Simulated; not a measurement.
A set of related cells and their volume per atom.

Cell A: Na2FeCo(CN)6 (Fm-3m), 16 atoms in the cell; this is a structure built by hand that this text hasn't matched to a measured one; metallic (partly filled levels) with PBE; spin state with PBE: net moment 1.0 μB a cell, k-point mesh 6×6×6 on the run's own vectors.
```
CoFeNa2C6N6
1.0
    0.00000     5.02321     5.02321
    5.02321     0.00000     5.02321
    5.02321     5.02321     0.00000
Na Fe Co C N
2 1 1 6 6
Cartesian
  2.51160   2.51160   2.51160
  7.53481   7.53481   7.53481
  0.00000   0.00000   0.00000
  5.02321   5.02321   5.02321
  8.16804   5.02321   5.02321
  1.87837   5.02321   5.02321
  5.02321   1.87837   5.02321
  5.02321   8.16804   5.02321
  5.02321   5.02321   1.87837
  5.02321   5.02321   8.16804
  5.02321   6.99118   5.02321
  5.02321   3.05524   5.02321
  6.99118   5.02321   5.02321
  3.05524   5.02321   5.02321
  5.02321   5.02321   3.05524
  5.02321   5.02321   6.99118
```

Cell B: K2FeCo(CN)6 (Fm-3m), 16 atoms in the cell; this is a cell from a database of computed structures that this text hasn't matched to a measured one; metallic (partly filled levels) with PBE; spin state with PBE: net moment 1.0 μB a cell, k-point mesh 6×6×6 on the run's own vectors.
```xyz
16
Lattice="0.0000 5.0363 5.0363 5.0363 0.0000 5.0363 5.0363 5.0363 0.0000" Properties=species:S:1:pos:R:3 pbc="T T T"
K      2.5181     2.5181     2.5181
K      7.5544     7.5544     7.5544
Fe     0.0000     0.0000     0.0000
Co     5.0363     5.0363     5.0363
C      8.1895     5.0363     5.0363
C      1.8830     5.0363     5.0363
C      5.0363     1.8830     5.0363
C      5.0363     8.1895     5.0363
C      5.0363     5.0363     1.8830
C      5.0363     5.0363     8.1895
N      5.0363     7.0124     5.0363
N      5.0363     3.0601     5.0363
N      7.0124     5.0363     5.0363
N      3.0601     5.0363     5.0363
N      5.0363     5.0363     3.0601
N      5.0363     5.0363     7.0124
```

Cell C: Cs2FeCo(CN)6 (Fm-3m), 16 atoms in the cell; this is a structure built by hand that this text hasn't matched to a measured one; metallic (partly filled levels) with PBE; spin state with PBE: net moment 1.0 μB a cell, k-point mesh 6×6×6 on the run's own vectors.
```
CELL_PARAMETERS angstrom
      0.00000     5.06762     5.06762
      5.06762     0.00000     5.06762
      5.06762     5.06762     0.00000
ATOMIC_POSITIONS crystal
  Cs 0.25000 0.25000 0.25000
  Cs 0.75000 0.75000 0.75000
  Fe 0.00000 0.00000 0.00000
  Co 0.50000 0.50000 0.50000
  C  0.18689 0.81311 0.81311
  C  0.81311 0.18689 0.18689
  C  0.18689 0.81311 0.18689
  C  0.81311 0.18689 0.81311
  C  0.18689 0.18689 0.81311
  C  0.81311 0.81311 0.18689
  N  0.69686 0.30314 0.69686
  N  0.30314 0.69686 0.30314
  N  0.30314 0.69686 0.69686
  N  0.69686 0.30314 0.30314
  N  0.30314 0.30314 0.69686
  N  0.69686 0.69686 0.30314
```

Plane-wave PAW calculations with the program, its default PAW set. Each column's cells are at rest at that level. No structure search was made; lower ones may exist. No Hubbard U is applied. The moment of 1.0 μB is that of low-spin Co(II), with the cells held cubic. Co(II) bound to the nitrogen ends of cyanide is normally high-spin, with longer Co–N bonds and so a larger cell; these volumes are for the low-spin state only. The meshes named are those of the closing points.

Values (Å³):

```json
[
 {"cell": "A", "PBE": "15.84"},
 {"cell": "B", "PBE": "15.97"},
 {"cell": "C", "PBE": "16.27"}
]
```

With PBE the value is lowest for A and highest for C.
